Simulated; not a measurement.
Born–Oppenheimer molecular dynamics of AlFH$_{2}$O (5 atoms, charge 0, multiplicity 1). It starts at the highest image of a converged band. Of that band: Neighbouring images differ by up to 1.2 eV, so the band resolves the path poorly. A vibrational analysis at the climbing image gives one clearly imaginary mode, 1260i cm⁻¹: a first-order saddle point.

All numbers below come from RKS PBE-D4/def2-SVP.

```
ensemble                      : NVE (velocity Verlet)
time step                     : 0.5 fs
steps asked                   : 200
starting velocities drawn for : 300 K
seed                          : 2502
```

First frame:

```xyz
5
Properties=species:S:1:pos:R:3
Al -0.156 0.214 0.388
H 1.088 -0.152 1.533
O 1.653 -0.134 0.276
H 2.256 -0.824 -0.090
F -1.037 -0.057 -1.024
```

How far do the bonds stretch over the last three quarters of this one trajectory? (Pairs bonded in most of those frames.)


```tsv
bond	mean (Å)	spread (Å)	shortest	longest
Al1–H2	1.780	0.168	1.45	2.05
Al1–O3	1.720	0.070	1.62	1.84
Al1–F5	1.691	0.041	1.63	1.76
O3–H4	0.974	0.013	0.95	1.00
```

Pairs bonded in part of these frames only: Al1–H2 71 %.

Mean temperature of the second half: 3388 K. The conserved energy stayed within 0.41 meV per atom of its start (net change 0.027 meV per atom), so the integration is sound. The kinetic energy rose, since the run started high on the potential surface and went downhill. A run of 0.1 ps of so small a system gives no equilibrium averages. The orbitals stay closed-shell, which can raise the energy where a bond breaks towards radicals; this wasn't checked here.

Run time: 3.4 min on 1 thread of Arm Neoverse V1, on a shared host, peak memory 0.089 GiB.
